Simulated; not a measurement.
# BH3F− (SMILES [BH3-]F): levels of theory compared

Aim: a comparison of 6 runs (BHLYP/STO-3G, CAM-B3LYP/STO-3G, HSE06/STO-3G, RPA@PBE/STO-3G, CCSD(T)/STO-3G, UCCSD(T)/STO-3G) of BH3F−. 

The calculation is run with an electronic-structure code.

3 further runs of the same task are left out: 1 that didn't finish, 2 set aside as unsound or not needed.

## 1. The structure to begin with

The species is BH3F− (5 atoms), meant as a singlet with charge -1. As SMILES, `[BH3-]F`. The H5–B1 distance was set to 1.842 Å, away from the relaxed value. At this shape a bond of the SMILES string is far longer than usual.

Bond lengths: B1–F2 1.447 Å, B1–H3 1.227 Å, B1–H4 1.228 Å. Angles: F2–B1–H3 108.4°, F2–B1–H4 108.4°, H3–B1–H4 110.7°.

## 2. The energy at BHLYP/STO-3G (run 1)

job.yaml

```yaml
crystal:
  periodic: [false, false, false]
  atoms:
    - {symbol: B, position_ang: [-0.314685, -0.493959, 0.125994]}
    - {symbol: F, position_ang: [0.576615, -1.241149, 0.986854]}
    - {symbol: H, position_ang: [-1.346275, -0.259029, 0.747984]}
    - {symbol: H, position_ang: [-0.553495, -1.174529, -0.867656]}
    - {symbol: H, position_ang: [0.522090, 1.075700, -0.353640]}
basis:
  gaussian: {orbitals: STO-3G}
total_charge: -1
hamiltonian: {xc: {name: BHLYP}}
accuracy: high
```

Launch:

```console
$ dft run job.yaml --threads 1 --pin off --max-ram 2610MiB --events-out events.jsonl --progress --plain --runs-dir runs
```

What it wrote:

```text
Warning: RAYON_NUM_THREADS=1 ignored (pool sized by the plan → 1); use --threads N
Functional definition: BHLYP
  name "BHLYP"
  parameter a = 0.5
  exchange = (1 - a)*b88_x + a*exact_x
  correlation = lyp_c
207 factors; integrals over basis functions are off by at most 5.9e-8 eV
mean field evaluation 1: about -3385.9981 eV, gradient 2.0e1 eV
mean field evaluation 2: about -3387.6812 eV, gradient 1.2e1 eV
mean field evaluation 4: about -3388.3825 eV, gradient 6.4e-1 eV
mean field evaluation 8: about -3388.3679 eV, gradient 2.4e-3 eV
mean field evaluation 16: about -3388.3679 eV, gradient 1.8e-8 eV
mean field -3388.36792712 eV, -124.5202246032 hartree, gradient 1.8e-8 eV, S^2 0.000000; 0 other end points of the search recorded, 0 dependent functions left out
reference -3388.36794264 eV, -124.5202251737 hartree; 9, 9 occupied and 4, 4 virtual orbitals, 207 factors
Total energy: -3388.36794264 eV, -124.5202251737 hartree
```

Wall time 0.61 s (1 thread of AMD EPYC 7R43 (Zen 3), shared host); peak memory 0.1 GiB.

## 3. The energy at CAM-B3LYP/STO-3G (run 2)

molecule.yaml

```yaml
crystal:
  periodic: [false, false, false]
  atoms:
    - {symbol: B, position_ang: [-0.314685, -0.493959, 0.125994]}
    - {symbol: F, position_ang: [0.576615, -1.241149, 0.986854]}
    - {symbol: H, position_ang: [-1.346275, -0.259029, 0.747984]}
    - {symbol: H, position_ang: [-0.553495, -1.174529, -0.867656]}
    - {symbol: H, position_ang: [0.522090, 1.075700, -0.353640]}
basis:
  gaussian:
    orbitals: STO-3G
total_charge: -1
hamiltonian:
  xc: {name: CAM-B3LYP}
accuracy: high
```

Launch:

```console
$ dft run molecule.yaml --threads 1 --pin off --max-ram 2610MiB --events-out events.jsonl --progress --plain --runs-dir runs
```

What it wrote:

```text
Warning: RAYON_NUM_THREADS=1 ignored (pool sized by the plan → 1); use --threads N
Functional definition: CAM-B3LYP
  name "CAM-B3LYP"
  parameter alpha = 0.19
  parameter beta = 0.46
  parameter omega = 0.33/bohr
  parameter ac = 0.81
  exchange = (1 - alpha - beta)*b88_x + beta*b88_x_sr(omega) + alpha*exact_x + beta*exact_x_lr(omega)
  correlation = (1 - ac)*vwn5_c + ac*lyp_c
207 factors; integrals over basis functions are off by at most 5.9e-8 eV
132 factors; integrals over basis functions are off by at most 9.5e-10 eV
mean field evaluation 1: about -3384.7876 eV, gradient 2.5e1 eV
mean field evaluation 2: about -3386.9090 eV, gradient 1.5e1 eV
mean field evaluation 4: about -3388.0209 eV, gradient 9.5e-1 eV
mean field evaluation 8: about -3387.9671 eV, gradient 4.2e-3 eV
mean field evaluation 16: about -3387.9671 eV, gradient 2.8e-8 eV
mean field -3387.96712618 eV, -124.5054954405 hartree, gradient 2.8e-8 eV, S^2 0.000000; 0 other end points of the search recorded, 0 dependent functions left out
reference -3387.96713717 eV, -124.5054958444 hartree; 9, 9 occupied and 4, 4 virtual orbitals, 207 factors
Total energy: -3387.96713717 eV, -124.5054958444 hartree
```

It took 0.79 s on 1 thread of AMD EPYC 7R43 (Zen 3), shared host; peak memory 0.095 GiB.

Runs 3 to 5 aren't shown in full; the table further down has their settings and results.

## 4. The energy at UCCSD(T)/STO-3G (run 6)

in.yaml

```yaml
crystal:
  periodic: [false, false, false]
  atoms:
    - {symbol: B, position_ang: [-0.314685, -0.493959, 0.125994]}
    - {symbol: F, position_ang: [0.576615, -1.241149, 0.986854]}
    - {symbol: H, position_ang: [-1.346275, -0.259029, 0.747984]}
    - {symbol: H, position_ang: [-0.553495, -1.174529, -0.867656]}
    - {symbol: H, position_ang: [0.522090, 1.075700, -0.353640]}
basis:
  gaussian:
    orbitals: STO-3G
total_charge: -1
magnetization:
  spin_polarized: true
correlation:
  method: ccsd_t
  frozen_orbitals: {B: 1, F: 1, H: 0}
accuracy: high
scf:
  omitted_lower_state_checks: [cluster_reference, increment]
```

Launch:

```console
$ dft run in.yaml --threads 1 --pin off --max-ram 2610MiB --events-out events.jsonl --progress --plain --runs-dir runs
```

What it wrote:

```text
Warning: RAYON_NUM_THREADS=1 ignored (pool sized by the plan → 1); use --threads N
Functional definition: HF
  name "HF"
  exchange = exact_x
  correlation = 0
these checks for a lower state are left out or cut short: cluster_reference, increment
207 factors; integrals over basis functions are off by at most 5.9e-8 eV
mean field evaluation 1: about -3370.7744 eV, gradient 1.2e1 eV
mean field evaluation 2: about -3370.8304 eV, gradient 1.2e1 eV
mean field evaluation 4: about -3372.6132 eV, gradient 8.3e-1 eV
mean field evaluation 8: about -3372.6168 eV, gradient 3.1e-5 eV
mean field evaluation 16: about -3372.5410 eV, gradient 8.1e-1 eV
mean field -3372.61675471 eV, -123.9413796937 hartree, gradient 6.4e-9 eV, S^2 0.000000; 2 other end points of the search recorded, 0 dependent functions left out
2 core orbitals not correlated: weight in the atoms' cores, before any rotation towards them, 1.000 or more for the frozen orbitals, at most 0.000 for the correlated occupied ones
reference -3372.61675471 eV, -123.9413796937 hartree; 7, 7 occupied and 4, 4 virtual orbitals, 207 factors
second order -1.89617279 eV of doubles, -0.00000000 eV of singles
cycle   1  -2.34038233 eV  change   -4.4e-1 eV  update   7.2e-2
cycle   2  -2.60934031 eV  change   -2.7e-1 eV  update   3.0e-2
cycle   3  -2.65195464 eV  change   -4.3e-2 eV  update   9.2e-3
cycle   4  -2.65231552 eV  change   -3.6e-4 eV  update   2.8e-3
cycle   5  -2.65266701 eV  change   -3.5e-4 eV  update   6.7e-4
cycle   6  -2.65295290 eV  change   -2.9e-4 eV  update   2.2e-4
cycle   7  -2.65292123 eV  change    3.2e-5 eV  update   6.0e-5
cycle   8  -2.65296517 eV  change   -4.4e-5 eV  update   1.5e-5
cycle   9  -2.65297648 eV  change   -1.1e-5 eV  update   3.4e-6
cycle  10  -2.65297427 eV  change    2.2e-6 eV  update   1.2e-6
cycle  11  -2.65297431 eV  change   -3.9e-8 eV  update   3.3e-7
cycle  12  -2.65297415 eV  change    1.6e-7 eV  update   8.7e-8
cycle  13  -2.65297425 eV  change   -9.8e-8 eV  update   3.4e-8
cycle  14  -2.65297422 eV  change    2.7e-8 eV  update   1.7e-8
cycle  15  -2.65297377 eV  change    4.6e-7 eV  update   8.2e-8
cycle  16  -2.65297359 eV  change    1.8e-7 eV  update   2.8e-8
cycle  17  -2.65297356 eV  change    2.7e-8 eV  update   6.3e-9
cycle  18  -2.65297356 eV  change   -3.3e-9 eV  update   1.7e-9
cycle  19  -2.65297356 eV  change   -2.1e-9 eV  update  6.5e-10
cycle  20  -2.65297356 eV  change  -2.9e-10 eV  update  2.3e-10
perturbative correction -0.05385262 eV, -0.0019790473 hartree
Total energy: -3375.32358089 eV, -124.0408537212 hartree
Checks for a lower state left out: cluster_reference, increment
```

Wall time 0.2 s (1 thread of AMD EPYC 7R43 (Zen 3), shared host).

## 5. Overview of the runs

```
run             level  frozen core orbitals  energy (Eh)  wall time
  1      BHLYP/STO-3G                     –  -124.520225     0.61 s
  2  CAM-B3LYP/STO-3G                     –  -124.505496     0.79 s
  3      HSE06/STO-3G                     –  -124.439728     0.75 s
  4    RPA@PBE/STO-3G                     2  -124.091568     0.83 s
  5    CCSD(T)/STO-3G                     2  -124.040854     0.14 s
  6   UCCSD(T)/STO-3G                     2  -124.040854      0.2 s
```

## 6. Results

```
                                          quantity          value
                               run 6: total energy  -124.04085 Eh
run 6: correlation energy (2 core orbitals frozen)      -99.5 mEh
                             run 6: (T) correction      -1.98 mEh
                              run 6: T1 diagnostic          0.014
```

In words: Totals of different functionals can't be ranked against each other. In runs 1, 2, 3, 4, 5, 6 the basis is minimal, so the values are rough. All runs together took 3.3 s, the longest 0.83 s.
